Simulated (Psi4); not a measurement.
**C3H3N (E-propargylimine): MP3/def2-SVPD**

Aim: the vertical electron affinity of C3H3N (E-propargylimine) at MP3/def2-SVPD, from 2 runs. 

The calculation is run with Psi4 1.11.

4 further runs of the same task are left out: 4 set aside as unsound or not needed.

### Step 1. The structure to begin with

The species is C3H3N (7 atoms), meant as a singlet with charge 0. As SMILES, `[H]/N=C/C#C`. The shape is that of a PBE0-D4/def2-TZVP optimisation.

Bond lengths: N2–C3 1.269 Å, C3–C4 1.429 Å, C4–C5 1.201 Å, H1–N2 1.019 Å, C3–H6 1.096 Å, C5–H7 1.065 Å. Angles: N2–C3–C4 121.8°, C3–C4–C5 176.6°, N2–C3–H6 123.7°, C4–C3–H6 114.5°, H1–N2–C3 110.0°, C4–C5–H7 178.7°.

### Step 2. A single-point energy at MP3/def2-SVPD

File job.inp:

```
memory 2200 MB

molecule m {
  H
  N 1 1.019391
  C 2 1.268702 1 109.9768
  C 3 1.428603 2 121.76474 1 179.99907
  C 4 1.20138 2 156.22317 1 179.99244
  H 3 1.096137 2 123.74976 1 -0.00017
  H 5 1.064768 6 161.10192 3 -179.99547
  symmetry c1
}

set puream true
set e_convergence 1e-09
set d_convergence 1e-08
set scf_type pk
set num_frozen_docc 4
set mp_type conv

e_tot, wfn = energy('mp3/def2-SVPD', return_wfn=True)
```

Run with:

```bash
$ psi4 -n 1 job.inp job.out
```

job.out, cut to the lines that bear on the results:

```text
[...]
  Running in c1 symmetry.
[...]
  Nuclear repulsion =   90.453671146567771
[...]
  Multiplicity = 1
[...]
  Nalpha       = 14
  Nbeta        = 14
[...]
    Number of basis functions: 104
[...]
   @RHF iter   1:  -169.50196335053266   -9.43539e-01   3.56298e-03 DIIS/ADIIS
[...]
   @RHF iter  13:  -169.58294557449150   -3.85114e-11   7.74262e-09 DIIS
[...]
    Orbital Energies [Eh]
    ---------------------
    Doubly Occupied:
       1A    -15.580224     2A    -11.320609     3A    -11.257882
       4A    -11.252210     5A     -1.223186     6A     -1.039842
       7A     -0.890343     8A     -0.729548     9A     -0.713368
      10A     -0.653236    11A     -0.507710    12A     -0.452949
      13A     -0.415715    14A     -0.391829
[...]
  @RHF Final Energy:  -169.58294557449150
   => Energetics <=
    Nuclear Repulsion Energy =             90.4536711465677712
    One-Electron Energy =                -407.2159253006007020
    Two-Electron Energy =                 147.1793085795414129
    Total Energy =                       -169.5829455744915037
[...]
 Multipole Moments:
 ------------------------------------------------------------------------------------
     Multipole            Electronic (a.u.)      Nuclear  (a.u.)        Total (a.u.)
 ------------------------------------------------------------------------------------
 L = 1.  Multiply by 2.5417464519 to convert [e a0] to [Debye]
 Dipole X            :         -0.0000367            0.0000625            0.0000258
 Dipole Y            :          0.0047726           -0.8078741           -0.8031015
 Dipole Z            :          0.6410439           -0.8755869           -0.2345430
 Magnitude           :                                                    0.8366496
[...]
	SCS-MP2 Total Energy (a.u.)        :  -170.13601908951608
	SOS-MP2 Total Energy (a.u.)        :  -170.13043348501665
[...]
	SOS-PI-MP2 Total Energy (a.u.)     :  -170.17254793967246
[...]
	MP2 Total Energy (a.u.)            :  -170.14719029851500
[...]
	SCS-MP3 Total Energy (a.u.)        :  -170.14023794463782
[...]
	MP3 Total Energy (a.u.)            :  -170.16406571900191
[...]
```

Wall time 16 s (1 thread of Intel Xeon Platinum 8259CL at 2.50GHz (Skylake/Cascade Lake), shared host); peak memory 1.2 GiB.

### Step 3. The doublet anion at the same level

File job.in:

```
memory 2200 MB

molecule system {
  -1 2
  H      0.841710    -2.014980     1.203370
  N      0.102900    -1.529480     0.695820
  C      0.496610    -0.371020     0.360310
  C     -0.343680     0.528040    -0.365300
  C     -0.996310     1.332180    -0.974190
  H      1.491240     0.025700     0.594490
  H     -1.592480     2.029580    -1.514510
  symmetry c1
}

set globals {
  basis           def2-SVPD
  reference       uhf
  puream          true
  e_convergence   1e-09
  d_convergence   1e-08
  scf_type        pk
  num_frozen_docc 4
  maxiter         100
  mp_type         conv
}

result = energy('mp3')
print_variables()
```

Run with:

```bash
$ psi4 -i job.in -o job.out -n 1
```

job.out, cut to the lines that bear on the results:

```text
[...]
  Running in c1 symmetry.
[...]
  Nuclear repulsion =   90.453680095321630
[...]
  Multiplicity = 2
[...]
  Nalpha       = 15
  Nbeta        = 14
[...]
    Number of basis functions: 104
[...]
   @UHF iter   1:  -169.36038709841151   -8.01962e-01   5.04115e-03 ADIIS/DIIS
[...]
   @UHF iter  22:  -169.53381514419524   -1.23066e-11   9.14803e-09 DIIS
[...]
   @S^2 Observed:                8.162522837E-01
[...]
  @UHF Final Energy:  -169.53381514419524
   => Energetics <=
    Nuclear Repulsion Energy =             90.4536800953216300
    One-Electron Energy =                -414.1258247824439422
    Two-Electron Energy =                 154.1383295429270959
    Total Energy =                       -169.5338151441952448
  UHF NO Occupations:
  HONO-2 :   13  A 1.9945810
  HONO-1 :   14  A 1.9789008
[...]
 Multipole Moments:
 ------------------------------------------------------------------------------------
     Multipole            Electronic (a.u.)      Nuclear  (a.u.)        Total (a.u.)
 ------------------------------------------------------------------------------------
 L = 1.  Multiply by 2.5417464519 to convert [e a0] to [Debye]
 Dipole X            :         -0.6947965            1.1142031            0.4194066
 Dipole Y            :          0.3892159            0.2280022            0.6172181
 Dipole Z            :         -0.4484796            0.3547933           -0.0936864
 Magnitude           :                                                    0.7520886
[...]
	SCS-MP2 Total Energy (a.u.)        :  -170.08782163049315
	SOS-MP2 Total Energy (a.u.)        :  -170.07969402315700
[...]
	SOS-PI-MP2 Total Energy (a.u.)     :  -170.12168470615404
[...]
	MP2 Total Energy (a.u.)            :  -170.10407684516542
[...]
	SCS-MP3 Total Energy (a.u.)        :  -170.09270580854954
[...]
	MP3 Total Energy (a.u.)            :  -170.12361355739097
[...]
```

Wall time 32 s (1 thread of Intel Xeon Platinum 8259CL at 2.50GHz (Skylake/Cascade Lake), shared host); peak memory 1.2 GiB.

### Step 4. Summary of results

Level: MP3/def2-SVPD, 4 core orbitals frozen.

| quantity | value |
| --- | --- |
| singlet C3H3N: total energy | -170.16407 Eh |
| singlet C3H3N: HOMO energy (Hartree–Fock orbitals) | -10.66 eV |
| singlet C3H3N: LUMO energy (Hartree–Fock orbitals) | 2.36 eV |
| singlet C3H3N: HOMO–LUMO gap (Hartree–Fock orbitals) | 13.03 eV |
| singlet C3H3N: correlation energy (4 core orbitals frozen) | -581.1 mEh |
| doublet anion: total energy | -170.12361 Eh |
| doublet anion: HOMO energy (Hartree–Fock orbitals) (highest over α and β) | 0.17 eV |
| doublet anion: LUMO energy (Hartree–Fock orbitals) (lowest over α and β) | 6.58 eV |
| doublet anion: correlation energy (4 core orbitals frozen) | -589.8 mEh |
| doublet anion: ⟨S²⟩ of the reference determinant | 0.816 |
| vertical electron affinity (to the doublet anion) | -1.101 eV |

**Reading.** The anion lies 1.10 eV (106 kJ/mol) above the neutral: the electron isn't bound at this level, and such a value depends on the basis. The HOMO (doublet anion) lies at positive energy, 0.17 eV: the electron is unbound at this level or held by a compact basis; values depend on the basis.
